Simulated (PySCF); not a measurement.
Match the calculated data to a structure.

All candidates are C4H11OP.

| technique | computed result |
| --- | --- |
| Rotational structure | rotational constants A, B, C: 3.665, 1.961, 1.446 GHz [GFN2-xTB] |
| UV, first state | lowest singlet excitation: 5.95 eV (208 nm, f = 0.083) [TDDFT PBE0/def2-SVPD] |
| Polarisability | 82.5 au [PBE0/def2-SVPD] |
| 13C NMR | chemical shifts (computed TMS as zero) by class: 73.5 (1 C), 29.9 (1 C), 12.3 (1 C), 11.3 (1 C) ppm [GIAO PBE0/pcSseg-1] |
| 1H NMR | chemical shifts (computed TMS as zero) by class: 4.03 (2 H), 1.59 (2 H), 1.18 (3 H), 0.87 (3 H), -0.23 (1 H) ppm [GIAO PBE0/pcSseg-1] |
| Dipole | 1.19 D [PBE0/def2-SVPD] |
| NMR, other nuclei | isotropic shieldings of nuclei other than C and H, by class: 310 (1 O), 378 (1 P) ppm [GIAO PBE0/pcSseg-1] |

Electronic properties: PySCF, gas phase, density fitting. Levels stand in brackets. One conformer (not necessarily the lowest) at the GFN2-xTB geometry, without solvent, vibrations or thermal averaging. NMR classes are plain means over equivalent atoms (diastereotopic ones count apart unless rotation or inversion swaps them), as if these changed places fast.

Question: Which candidate is it?
A. `CCPCOC`
B. `CC(C)[P@@H](C)=O`
C. `CCP(C)CO`
D. `COCCPC`

Answer: C. It is `CCP(C)CO`. Numbering: `[CH3:1][CH2:2][P:3]([CH3:4])[CH2:5][OH:6]`. 4 carbons fall into 4 classes; from least to most shielded: carbinol carbon (C–OH) [C5] (73.5 ppm), sp3 carbon bound to phosphorus [C2] (29.9 ppm), methyl carbon [C1] (12.3 ppm), sp3 carbon bound to phosphorus [C4] (11.3 ppm). Hydrogen classes from least to most shielded: 2 H on a carbinol carbon (C–OH), C5 (4.03 ppm, a mean of values up to 0.7 ppm apart in this geometry), 2 H on an sp3 carbon bound to phosphorus, C2 (1.59 ppm, a mean of values up to 1.2 ppm apart in this geometry), 3 H on a methyl carbon, C1 (1.18 ppm, a mean of values up to 0.5 ppm apart in this geometry), 3 H on an sp3 carbon bound to phosphorus, C4 (0.87 ppm, a mean of values up to 0.7 ppm apart in this geometry), 1 H on an alcohol oxygen, O6 (-0.23 ppm). The other shieldings belong to: 310 ppm, alcohol oxygen [O6]; 378 ppm, phosphine phosphorus [P3]. The optimised geometry has point group C1 and is an asymmetric top.

The others, at the same levels:
- `COCCPC` fails: its computed 13C shifts are 72.8 (1 C), 60.4 (1 C), 32.0 (1 C), 14.1 (1 C) ppm, 1H shifts are 3.51 (2 H), 3.49 (3 H), 3.10 (1 H), 1.97 (2 H), 1.22 (3 H) ppm and lowest singlet excitation is 6.12 eV (202 nm, f = 0.013) (against 5.95 eV).
- `CC(C)[P@@H](C)=O` fails: its computed 13C shifts are 34.1 (1 C), 18.4 (1 C), 16.1 (1 C), 15.8 (1 C) ppm, 1H shifts are 6.71 (1 H), 1.60 (1 H), 1.37 (3 H), 1.33 (3 H), 0.82 (3 H) ppm and rotational constant A is 3.860 GHz (against 3.665 GHz).
- `CCPCOC` fails: its computed 13C shifts are 75.7 (1 C), 63.8 (1 C), 22.3 (1 C), 14.1 (1 C) ppm, 1H shifts are 3.89 (2 H), 3.48 (3 H), 2.88 (1 H), 1.78 (2 H), 1.21 (3 H) ppm and rotational constant A is 6.540 GHz (against 3.665 GHz).

Each candidate is one conformer, not necessarily the lowest. Dipoles, sizes and rotational constants follow the conformer. The torsions of the flexible species, by atom-mapped SMILES:
- `[CH3:1][CH2:2][P:3]([CH3:4])[CH2:5][OH:6]`: C1–C2–P3–C4 -80°, C2–P3–C5–O6 -69°, H–O6–C5–P3 -59°
- `[CH3:1][O:2][CH2:3][CH2:4][PH:5][CH3:6]`: C1–O2–C3–C4 -171°, O2–C3–C4–P5 33°, C3–C4–P5–C6 -96°
- `[CH3:1][CH:2]([CH3:3])[P@@H:4]([CH3:5])=[O:6]`: C1–C2–P4–C5 53°
- `[CH3:1][CH2:2][PH:3][CH2:4][O:5][CH3:6]`: C1–C2–P3–C4 -164°, C2–P3–C4–O5 -71°, P3–C4–O5–C6 -173°

Time and hardware: 8 timed runs behind this (inputs of 17 atoms) took 19 to 93 s of wall time each (median 50 s), on one thread of Arm Neoverse N1 or Arm Neoverse V1 (where recorded). Of these: PBE0/pcSseg-1 NMR shielding (4 runs), 19 to 70 s each; TDDFT PBE0/def2-SVPD (2 runs), 35 to 88 s each. Each time covers all that its run computed. Some hosts were shared with other jobs.
